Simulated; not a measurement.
# C3H6S: rigid scan of one bond length in Python

How does the energy of C3H6S change as one bond is stretched? The task is a rigid scan of one bond length, for C3H6S. SMILES: C=CSC.

Computed with an electronic-structure code, driven from Python. Level of theory: Hartree-Fock/def2-SVP.

## Step 1: Starting point

Bond lengths: C1–C2 1.284 Å, C2–S3 1.697 Å, S3–C4 1.791 Å, C1–H5 1.148 Å, C1–H6 1.101 Å, C2–H7 1.063 Å, C4–H8 1.093 Å, C4–H9 1.067 Å, C4–H10 1.170 Å. Angles: C1–C2–S3 119.6°, C1–C2–H7 122.1°, S3–C2–H7 118.3°, C2–C1–H5 120.0°, C2–C1–H6 127.6°, H5–C1–H6 112.3°, C2–S3–C4 103.5°, S3–C4–H8 110.3°, S3–C4–H9 112.5°, S3–C4–H10 107.0°, H8–C4–H9 113.6°, H8–C4–H10 107.9°, H9–C4–H10 105.2°.

The script holds or builds the structure itself.

## Step 2: The script

Input file scan_c3h6s.py:

```python
"""Potential curve of C3H6S along one bond."""

import dft as az
import matplotlib.pyplot as plt
import numpy as np

BASIS_SET = "def2-SVP"
FUNCTIONAL = "HF"

mol = (
    az.Crystal.molecule()
    .atom("C", [-0.656, 1.8862, -0.557])
    .atom("C", [-0.4424, 0.6397, -0.3344])
    .atom("S", [0.8756, 0.1739, 0.628])
    .atom("C", [0.8152, -1.6157, 0.5839])
    .atom("H", [-1.5501, 2.2101, -1.2])
    .atom("H", [-0.0916, 2.7454, -0.1627])
    .atom("H", [-1.0519, -0.1219, -0.7574])
    .atom("H", [0.8538, -1.9703, -0.4488])
    .atom("H", [1.5471, -2.0649, 1.2167])
    .atom("H", [-0.2165, -1.9338, 1.0345])
)

symbols = [site.symbol for site in mol.cartesian_sites]
start = np.array([site.position_ang for site in mol.cartesian_sites])
axis = (start[7] - start[3]) / np.linalg.norm(start[7] - start[3])
moving = [7]
lengths, energies = [0.961, 1.005, 1.049, 1.093, 1.136, 1.18, 1.224, 1.289], []
for length in lengths:
    xyz = start.copy()
    xyz[moving] += (length - np.linalg.norm(start[7] - start[3])) * axis
    point = az.Crystal.molecule()
    for symbol, place in zip(symbols, xyz):
        point = point.atom(symbol, place.tolist())
    job = point.calculation()
    job = job.basis(gaussian=BASIS_SET).functional(FUNCTIONAL)
    summary = job.run().report
    energies.append(summary["free_energy_ev"])
    print(f"r = {length:6.3f} A  E = {energies[-1]:.5f} eV  <S^2> = {abs(summary['mean_field']['state']['spin_squared']):.3f}")

# quartic fit about the minimum
fit = np.polynomial.Polynomial.fit(lengths, np.array(energies) - min(energies), 4).convert()
roots = [r.real for r in fit.deriv().roots() if abs(r.imag) < 1e-9 and fit.deriv(2)(r.real) > 0]
r_e = min(roots, key=lambda r: abs(r - lengths[int(np.argmin(energies))]))
print(f"minimum of the fit at {r_e:.4f} A, force constant {fit.deriv(2)(r_e):.2f} eV/A^2")
plt.figure(figsize=(4.5, 3))
plt.plot(lengths, np.array(energies) - min(energies), "o-")
plt.xlabel("bond length (A)")
plt.ylabel("E - E(min) (eV)")
plt.tight_layout()
plt.savefig("scan.png", dpi=100)
```

## Step 3: The calls as engine input

The package turns the script's settings into the engine's input (first run):

```yaml
crystal:
  periodic: [false, false, false]
  atoms:
    - { symbol: C, position_ang: [-0.656, 1.8862, -0.557] }
    - { symbol: C, position_ang: [-0.4424, 0.6397, -0.3344] }
    - { symbol: S, position_ang: [0.8756, 0.1739, 0.628] }
    - { symbol: C, position_ang: [0.8152, -1.6157, 0.5839] }
    - { symbol: H, position_ang: [-1.5501, 2.2101, -1.2] }
    - { symbol: H, position_ang: [-0.0916, 2.7454, -0.1627] }
    - { symbol: H, position_ang: [-1.0519, -0.1219, -0.7574] }
    - { symbol: H, position_ang: [0.8491518169561972, -1.9275993340069306, -0.32444304069079866] }
    - { symbol: H, position_ang: [1.5471, -2.0649, 1.2167] }
    - { symbol: H, position_ang: [-0.2165, -1.9338, 1.0345] }
basis:
  gaussian:
    orbitals: def2-SVP
hamiltonian:
  xc: hf
```

## Step 4: Launch

On the command line:

```bash
$ python scan_c3h6s.py
```

What it wrote:

```text
r =  0.961 A  E = -13996.23762 eV  <S^2> = 0.000
r =  1.005 A  E = -13996.46998 eV  <S^2> = 0.000
r =  1.049 A  E = -13996.58862 eV  <S^2> = 0.000
r =  1.093 A  E = -13996.61816 eV  <S^2> = 0.000
r =  1.136 A  E = -13996.57981 eV  <S^2> = 0.000
r =  1.180 A  E = -13996.48724 eV  <S^2> = 0.000
r =  1.224 A  E = -13996.35321 eV  <S^2> = 0.000
r =  1.289 A  E = -13996.10012 eV  <S^2> = 0.000
minimum of the fit at 1.0878 A, force constant 37.00 eV/A^2
```

It took 8.2 s on 1 thread of Arm Neoverse V1, shared host; peak memory 0.25 GiB.

## Step 5: Inputs of later runs

The engine's inputs for some of the other runs:

Run 3, against run 1:

```diff
@@ -11 +11 @@
-    - { symbol: H, position_ang: [0.8491518169561972, -1.9275993340069306, -0.32444304069079866] }
+    - { symbol: H, position_ang: [0.8522608282903755, -1.956160355227128, -0.40762117553033067] }
```

Run 6, against run 1:

```diff
@@ -11 +11 @@
-    - { symbol: H, position_ang: [0.8491518169561972, -1.9275993340069306, -0.32444304069079866] }
+    - { symbol: H, position_ang: [0.856889015617391, -1.998677329998104, -0.5314431717119068] }
```

Run 8, against run 1:

```diff
@@ -11 +11 @@
-    - { symbol: H, position_ang: [0.8491518169561972, -1.9275993340069306, -0.32444304069079866] }
+    - { symbol: H, position_ang: [0.8607399501108618, -2.0340540494640305, -0.6344706341835998] }
```

## Step 6: The engine's runs

One row for each of the 8 runs:

| run | distance (Å) | energy from run 4 (eV) | SCF cycles | CPU time (s) |
| --- | --- | --- | --- | --- |
| 1 | 0.96 | 0.3805 | 11 | 0.83 |
| 2 | 1.00 | 0.1482 | 11 | 0.86 |
| 3 | 1.05 | 0.0295 | 11 | 0.83 |
| 4 | 1.09 | 0.0000 | 11 | 0.83 |
| 5 | 1.14 | 0.0383 | 11 | 0.83 |
| 6 | 1.18 | 0.1309 | 11 | 0.85 |
| 7 | 1.22 | 0.2649 | 11 | 0.82 |
| 8 | 1.29 | 0.5180 | 11 | 0.81 |

## Step 7: Outcome

| quantity | value |
| --- | --- |
| bond length at the fit's minimum | 1.0878 Å |
| runs compared | 8 |
| range of energy | 0.518 eV |
| lowest point, distance (Å) | 1.09 |

In words: The curve has its lowest point inside the range, at 1.09. The ends stand 0.381 and 0.518 eV above it. The distance scanned is the script's pair 3, 7. Notes:
- The rest of the molecule is held rigid at a force-field or estimated start geometry, and the basis set is modest; single-reference methods fail as a bond breaks.
- The orbitals are restricted, so S² is zero by construction.
